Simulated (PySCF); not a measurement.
Geometries of 4 isomers of C3H3F3, from PBE0-D3(BJ)/def2-SVP geometry optimisation, gas phase (PySCF). One conformer each, no zero-point energy, no frequencies.

Question: Which is lowest in electronic energy at this level?
A.
```xyz
9
angstrom
F      2.371    0.329   -0.940
C      1.215    0.540   -0.326
C      0.256   -0.381   -0.277
F      0.392   -1.581   -0.836
C     -1.062   -0.197    0.401
F     -1.159    1.057    0.928
H      1.098    1.521    0.136
H     -1.878   -0.359   -0.326
H     -1.175   -0.947    1.205
```
B.
```xyz
9
angstrom
F      1.111   -1.758    0.142
C      1.330   -0.458   -0.017
C      0.324    0.416   -0.074
F      0.609    1.711   -0.226
C     -1.122    0.095   -0.001
F     -1.692    0.625    1.128
H      2.382   -0.174   -0.100
H     -1.633    0.525   -0.880
H     -1.253   -0.998   -0.006
```
C.
```xyz
9
angstrom
F      1.207    1.546   -0.654
C      1.348    0.386   -0.026
C      0.320   -0.409    0.251
C     -1.090   -0.091   -0.103
F     -1.852   -0.066    1.017
F     -1.596   -1.056   -0.907
H      2.389    0.168    0.230
H      0.504   -1.353    0.769
H     -1.190    0.879   -0.616
```
D.
```xyz
9
angstrom
C     -1.155    0.143    0.095
C      0.269   -0.096    0.421
F      0.543   -0.316    1.712
C      1.281   -0.109   -0.445
F      1.127    0.091   -1.736
F      2.534   -0.321   -0.128
H     -1.288    0.303   -0.982
H     -1.769   -0.718    0.403
H     -1.529    1.029    0.632
```

Answer: C. That is `F/C=C\C(F)F`, 3.1 kcal/mol below the next.

| SMILES | atoms numbered as above | E (Eh) | relative (kcal/mol) | relative (kJ/mol) | dipole (D) |
| --- | --- | --- | --- | --- | --- |
| F/C=C\C(F)F | [F:1]/[CH:2]=[CH:3]\[CH:4]([F:5])[F:6] | -414.88536 | 0.0 | 0.0 | 2.18 |
| CC(F)=C(F)F | [CH3:1][C:2]([F:3])=[C:4]([F:5])[F:6] | -414.88043 | 3.1 | 12.9 | 1.78 |
| F/C=C(/F)CF | [F:1]/[CH:2]=[C:3](/[F:4])[CH2:5][F:6] | -414.86618 | 12.0 | 50.3 | 1.70 |
| F/C=C(\F)CF | [F:1]/[CH:2]=[C:3](\[F:4])[CH2:5][F:6] | -414.86596 | 12.2 | 50.9 | 1.51 |

As drawn, the lowest has two fluorines on one carbon, which the highest lacks.

Run times: 4 timed runs behind this (PBE0-D3(BJ)/def2-SVP geometry optimisation; inputs of 9 atoms) needed 22 to 56 s of wall time each, on one thread of Arm Neoverse N1 (where recorded). Some hosts were shared with other jobs, which can slow a run.
